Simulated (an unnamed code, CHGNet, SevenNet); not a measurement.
**HgI (I4/mmm, No. 139): properties by level of theory**

| level (code) | lattice parameter a (Å) | lattice parameter c (Å) |
|---|---|---|
| CHGNet 0.3.0 | 5.351 | … |
| SevenNet-l3i5 | … | 11.839 |
| PBE-D3(BJ) (unnamed code) | 4.864 | 11.779 |
| HSE06 (unnamed code) | … | 11.737 |

**Question.** Complete the blanks.

**Answer.** 
- CHGNet 0.3.0, lattice parameter c (Å): 12.303
- SevenNet-l3i5, lattice parameter a (Å): 5.251
- HSE06 (unnamed code), lattice parameter a (Å): 5.239

The unnamed code's density-functional and Hartree–Fock values are scalar-relativistic unless marked +SOC, with PAW data made under PBE.

Static lattice: no zero-point or thermal effects.
